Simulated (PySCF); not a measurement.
# CH5NSi: NMR shifts at several levels of theory, part 2 of 2

PySCF 2.14.0. Atoms count from 0. The steps go on from the part before.

## (10) Nuclear shieldings: PBE0/6-31G

The job: settings as JSON, then the geometry in Å.

```
{"job": {"kind": "nmr", "xc": "PBE0", "basis": "6-31G", "pop": true}, "charge": 0, "multiplicity": 1}
C      1.531166    -0.063050     0.005319
N      0.472305    -0.406723     0.598448
Si    -1.153020    -0.009318     0.065794
H      1.565626     0.533945    -0.933169
H      2.519777    -0.352662     0.409615
H     -1.813718     0.773409     1.149028
H     -1.895416    -1.285127    -0.142021
H     -1.164719     0.789399    -1.207412
```

Method: GIAO PBE0/6-31G NMR shielding, non-relativistic, gas phase.

The program printed:

```text
coarse grid: 6872 points
cycle   1  E = -384.9990122510  dE =  1.201e-01  |g| = 3.409e-01  |ddm| = 2.501e+00
cycle   2  E = -384.9246126431  dE =  7.440e-02  |g| = 6.637e-01  |ddm| = 1.085e+00
cycle   3  E = -385.0295567645  dE = -1.049e-01  |g| = 3.880e-02  |ddm| = 6.676e-01
cycle   4  E = -385.0299431711  dE = -3.864e-04  |g| = 1.896e-02  |ddm| = 6.544e-02
cycle   5  E = -385.0300432301  dE = -1.001e-04  |g| = 2.473e-03  |ddm| = 2.198e-02
cycle   6  E = -385.0300453422  dE = -2.112e-06  |g| = 4.499e-04  |ddm| = 4.433e-03
final grid: 60992 points
cycle   7  E = -384.9967339043  dE = -4.790e-06  |g| = 4.273e-03  |ddm| = 9.602e-03
cycle   8  E = -384.9967306665  dE =  3.238e-06  |g| = 5.713e-03  |ddm| = 1.082e-02
cycle   9  E = -384.9967384531  dE = -7.787e-06  |g| = 1.254e-03  |ddm| = 6.464e-03
cycle  10  E = -384.9967388359  dE = -3.827e-07  |g| = 7.895e-05  |ddm| = 1.023e-03
cycle  11  E = -384.9967388376  dE = -1.751e-09  |g| = 1.787e-05  |ddm| = 1.291e-04
cycle  12  E = -384.9967388377  dE = -1.135e-10  |g| = 3.418e-06  |ddm| = 3.344e-05
converged SCF energy = -384.9967388377

GIAO shielding tensors (ppm)
atom      isotropic    diamagn.    paramagn.     s11        s22        s33       span
  0 C       35.808     254.944    -219.137    -53.557     22.509    138.471    192.029
  1 N     -124.613     328.826    -453.439   -550.792   -127.512    304.466    855.257
  2 Si     458.523     881.375    -422.853    391.455    454.943    529.171    137.716
  3 H       23.196      29.615      -6.419     21.165     23.718     24.706      3.540
  4 H       23.330      28.049      -4.719     22.873     23.347     23.770      0.897
  5 H       27.368      29.075      -1.707     24.261     26.160     31.683      7.422
  6 H       27.358      29.075      -1.717     24.257     26.162     31.655      7.399
  7 H       27.838      29.283      -1.445     25.463     25.594     32.457      6.994
```

Run time: 2.2 s. Hardware: 1 thread of Arm Neoverse V2, shared host; peak memory 0.43 GiB.

In short: δ C0 163.7, N1 385.3, Si2 -13.8, H3 9.42, H4 9.28 ppm.

## (11) NMR shieldings: PBE0/STO-3G

Settings changed since step 10:

```diff
@@ -1,2 +1,2 @@
-{"job": {"kind": "nmr", "xc": "PBE0", "basis": "6-31G", "pop": true}, "charge": 0, "multiplicity": 1}
+{"job": {"kind": "nmr", "xc": "PBE0", "basis": "STO-3G", "pop": true}, "charge": 0, "multiplicity": 1}
 C      1.531166    -0.063050     0.005319
```

Level: GIAO PBE0/STO-3G NMR shielding, non-relativistic, gas phase.

The program printed:

```text
coarse grid: 6872 points
cycle   1  E = -380.4815473586  dE =  1.496e-02  |g| = 4.758e-01  |ddm| = 3.368e+00
cycle   2  E = -380.3432822960  dE =  1.383e-01  |g| = 8.589e-01  |ddm| = 1.528e+00
cycle   3  E = -380.5557935473  dE = -2.125e-01  |g| = 4.182e-02  |ddm| = 9.613e-01
cycle   4  E = -380.5563974492  dE = -6.039e-04  |g| = 1.562e-02  |ddm| = 8.293e-02
cycle   5  E = -380.5564679168  dE = -7.047e-05  |g| = 1.619e-03  |ddm| = 1.829e-02
cycle   6  E = -380.5564686551  dE = -7.383e-07  |g| = 4.227e-04  |ddm| = 2.203e-03
final grid: 60992 points
cycle   7  E = -380.5388693919  dE = -3.683e-06  |g| = 2.190e-03  |ddm| = 9.065e-03
cycle   8  E = -380.5388689559  dE =  4.361e-07  |g| = 2.676e-03  |ddm| = 6.777e-03
cycle   9  E = -380.5388709776  dE = -2.022e-06  |g| = 7.193e-04  |ddm| = 3.704e-03
cycle  10  E = -380.5388711336  dE = -1.560e-07  |g| = 2.319e-05  |ddm| = 8.585e-04
cycle  11  E = -380.5388711338  dE = -1.676e-10  |g| = 2.189e-06  |ddm| = 3.529e-05
converged SCF energy = -380.5388711338

GIAO shielding tensors (ppm)
atom      isotropic    diamagn.    paramagn.     s11        s22        s33       span
  0 C      109.821     253.819    -143.998     16.688    129.880    182.896    166.208
  1 N      -10.947     315.231    -326.179   -444.769     24.297    387.629    832.398
  2 Si     566.320     868.253    -301.933    511.113    563.634    624.213    113.100
  3 H       25.373      31.815      -6.441     21.805     26.050     28.266      6.461
  4 H       24.541      29.530      -4.989     23.947     24.504     25.173      1.226
  5 H       29.614      30.515      -0.900     26.230     27.727     34.886      8.655
  6 H       29.607      30.498      -0.891     26.233     27.732     34.857      8.624
  7 H       29.930      31.687      -1.758     27.150     27.194     35.444      8.295
```

Wall time 1.1 s (1 thread of Arm Neoverse V2, shared host); peak memory 0.43 GiB.

In short: δ C0 124.9, N1 305.7, Si2 -48.7, H4 8.06, H3 7.23 ppm.

## (12) Comparing the runs: NMR shifts

Shifts (ppm), means over like atoms, with basis size and wall time:

| run | C0 | H3 | H4 | H5 | N1 | Si2 | functions | time |
| --- | --- | --- | --- | --- | --- | --- | --- | --- |
| PBE0/pcSseg-2 | 181.8 | 8.78 | 8.69 | 4.90 | 418.7 | -43.8 | 185 | 11 s |
| mPW1PW91/pcSseg-2 | 181.6 | 8.75 | 8.67 | 4.87 | 417.8 | -44.1 | 185 | 11 s |
| WP04/pcSseg-2 | 177.5 | 8.36 | 8.26 | 4.23 | 401.5 | -48.2 | 185 | 11 s |
| B97-2/pcSseg-2 | 177.4 | 8.73 | 8.62 | 4.81 | 404.8 | -44.4 | 185 | 10 s |
| BHandHLYP/pcSseg-2 | 179.3 | 8.51 | 8.47 | 4.69 | 423.2 | -46.1 | 185 | 9.2 s |
| CAM-B3LYP/pcSseg-2 | 183.1 | 8.67 | 8.58 | 4.81 | 429.5 | -47.4 | 185 | 15 s |
| wB97X-D/pcSseg-2 | 182.7 | 8.68 | 8.62 | 4.84 | 419.0 | -44.7 | 185 | 13 s |
| LC-wPBE/pcSseg-2 | 188.8 | 8.62 | 8.61 | 4.78 | 421.8 | -41.9 | 185 | 17 s |
| PBE0/6-31G | 163.7 | 9.42 | 9.28 | 5.09 | 385.3 | -13.8 | 41 | 2.2 s |
| PBE0/STO-3G | 124.9 | 7.23 | 8.06 | 2.89 | 305.7 | -48.7 | 24 | 1.1 s |

## (13) Summary of results

What follows sums up all 2 parts.

```
                                                              quantity                                             value
                                13C shifts against TMS (PBE0/pcSseg-2)                                         181.8 ppm
1H shifts against TMS (PBE0/pcSseg-2, means over atoms taken as alike)                              8.78, 8.69, 4.90 ppm
                                15N shifts against NH3 (PBE0/pcSseg-2)                                         418.7 ppm
                               29Si shifts against TMS (PBE0/pcSseg-2)                                         -43.8 ppm
                        range of the shift of N1 (minimal bases aside)                                385.3 to 429.5 ppm
                                         property runs in this session  10, of which 0 failed and 1 gave unsound results
```

In words: Single values in the summary come from the first sound run of each kind (PBE0/pcSseg-2), which need not be the best level. At PBE0/pcSseg-2: The widest tensor belongs to N1: span 853 ppm, with a paramagnetic part of -481 ppm. Leaving out the minimal-basis runs, which are unusable for shieldings: Across the 9 runs the shift of N1 moves most, between 385.3 (PBE0/6-31G) and 429.5 ppm (CAM-B3LYP/pcSseg-2).
